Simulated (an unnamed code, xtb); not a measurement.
# Ranking isomers of C3H8S2

4 gas-phase structures of C3H8S2, from a drawn sample of its isomers (lower ones may exist). Each was relaxed with GFN2-xTB; where two conformers were screened, the lower at r2SCAN-D4/def2-SVP is listed:

A. `SCCCS`, a singlet
B. `CSCCS`, a singlet
C. `CCSSC`, a singlet
D. `CSCSC`, a singlet

Q: Estimate their order in r2SCAN-D4/def2-SVP energy at these geometries, lowest first.

A: Calculated order at r2SCAN-D4/def2-SVP: C (0.0), A (4.3), B (5.3), D (6.4) kcal/mol. Less than 1 kcal/mol parts A and B, so the order within that pair means little.

Energies above the lowest of each column, in kcal/mol; the last columns are at PBE-D3(BJ)/def2-SVP geometries:

| structure | GFN2-xTB | HF/STO-3G | r2SCAN-D4/def2-SVP | PBE-D3(BJ)/def2-SVP | CCSD(T)/def2-SVP + ΔMP2/def2-TZVPP |
| --- | --- | --- | --- | --- | --- |
| C | 0.0 | 0.0 | 0.0 | 0.0 | 0.0 |
| A | 13.2 | 11.9 | 4.3 | 5.6 | 5.4 |
| B | 16.5 | 8.2 | 5.3 | 5.5 | 6.4 |
| D | 18.5 | 2.0 | 6.4 | 6.4 | 7.2 |

Every level run on C puts it lowest or level with the lowest. Flexible structures stand in one conformer each, not always the lowest. The ΔMP2 step shifts differences by up to 5.7 kcal/mol, which makes them less sure. ΔMP2 is the change of the MP2 energy from the smaller to the larger basis.

Over these structures GFN2-xTB departs from r2SCAN-D4/def2-SVP by 4.0 kcal/mol on average once a common shift is removed. The r2SCAN-D4/def2-SVP energy: about 2 s on a shared host (unnamed code).

Hardware used for the timed runs behind this: 2 threads of Intel Xeon at 2.7 GHz. The machines were shared, and the unnamed code was a development build.
